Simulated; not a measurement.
in.yaml

```yaml
crystal:
  periodic: [false, false, false]
  atoms:
    - {symbol: Al, position_ang: [0.000000, 0.000000, -0.042419]}
    - {symbol: C, position_ang: [0.000000, 0.000000, -1.060351]}
    - {symbol: H, position_ang: [0.000000, 0.000000, 1.102770]}
basis:
  gaussian: {orbitals: "6-31G*"}
correlation: {active_space: {ras: {orbitals: [4, 0, 26], electrons: 8, max_holes: 2, max_particles: 2}, fixed_orbitals: true}}
```

```sh
$ dft run in.yaml --threads 1 --pin off --events-out ev --progress --plain --max-ram 2393MiB
```

How does this run end?

Converged. The input was made wrong on purpose (coordinates in the wrong unit), so the run isn't a sound calculation of what was asked.
```
340 factors; integrals over basis functions are off by at most 1.2e-3 eV
mean field evaluation 1: about -7592.7663 eV, gradient 3.3e1 eV
mean field evaluation 2: about -7592.7924 eV, gradient 3.3e1 eV
mean field evaluation 4: about -7595.6990 eV, gradient 2.1e0 eV
mean field evaluation 8: about -7595.7266 eV, gradient 7.7e-5 eV
mean field -7595.72657576 eV, -279.1378030909 hartree, gradient 2.1e-6 eV, S^2 0.000000; 0 other end points of the search recorded, 0 dependent functions left out
reference -7595.72657576 eV, -279.1378030909 hartree; 10, 10 occupied and 26, 26 virtual orbitals, 340 factors
state -7600.01337574 eV, -279.2953400845 hartree
Total energy: -7600.01337574 eV, -279.2953400845 hartree
```

The calculation behind this (3 atoms in its input) took 0.66 s (wall time) on one thread of Arm Neoverse V2. The host was shared, so the time is rough. The program was a development build.
